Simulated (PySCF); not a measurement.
## Simulated absorption spectrum

Compound: C3H2ClF.
InChI=1S/C3H2ClF/c1-2-3(4)5/h1,3H/t3-/m0/s1

Computed with TDDFT B3LYP/def2-SVPD, vertical, gas phase, core orbitals frozen in the response in PySCF. Geometry: PBE0-D3(BJ)/def2-SVP; no solvent, vibrations or thermal averaging.

Broadening: Gaussians 0.5 eV wide at half height, area fixed by f = 4.319×10⁻⁹ ∫ε dν̃. The width is an assumption, not a result. The curve ends short of the highest state used, and states not computed would add to its high-energy end.

(E (eV), ε (L mol⁻¹ cm⁻¹)): (5.33, 0), (5.40, 1), (5.46, 4), (5.52, 9), (5.59, 21), (5.65, 43), (5.72, 89), (5.78, 155), (5.85, 273), (5.91, 412), (5.98, 613), (6.04, 802), (6.10, 981), (6.17, 1139), (6.23, 1202), (6.30, 1175), (6.36, 1071), (6.43, 890), (6.49, 717), (6.56, 541), (6.62, 439), (6.68, 396), (6.75, 429), (6.81, 522), (6.88, 686), (6.94, 848), (7.01, 1024), (7.07, 1134), (7.13, 1195), (7.20, 1216), (7.26, 1223), (7.33, 1270), (7.39, 1382), (7.46, 1626), (7.52, 1944), (7.59, 2459)

Q: Locate the maxima and give the states behind the curve.

A: 198 nm (6.25 eV), ε about 1200, made up of S1 (12%), S2 (63%) and S3 (24%) (ε in L mol⁻¹ cm⁻¹; maxima over ε = 5, shares over 10%). At its high-energy end, 7.59 eV, the curve is still rising (ε about 2500, from S7, S8, S9 and S10). The states used: S1 6.08 eV (f 0.0036); S2 6.24 eV (f 0.014); S3 6.34 eV (f 0.0060); S4 6.74 eV (f 0.0014); S5 7.10 eV (f 0.019); S6 7.39 eV (f 0.0031); S7 7.64 eV (f 0.024); S8 7.85 eV (f 0.013); S9 7.92 eV (f 0.023); S10 8.19 eV (f 0.286).

Q: On this curve, what absorbance would a 10⁻⁴ mol/L sample give at 222 nm over a 1 cm path?

A: 222 nm is 5.585 eV, where ε is about 20 L mol⁻¹ cm⁻¹, so A = ε c l ≈ 0.002 (Beer–Lambert, with the gas-phase spectrum and the assumed width).

Q: What would ε be at 6.25 eV, the highest of these maxima, with half the width (0.25 eV)?

A: About 2070 L mol⁻¹ cm⁻¹ against 1210, a factor of about 1.7; a lone state at its own centre would give exactly 2.

Q: Coming from long wavelengths, where does ε first pass 100 L mol⁻¹ cm⁻¹?

A: At about 216 nm (5.73 eV), 0.35 eV below S1.

The vertical ionisation energy (ΔSCF) is 10.90 eV, 2.72 eV above S10.

The run took 56 s wall on one thread of an Arm Neoverse V2, no GPU (shared host).
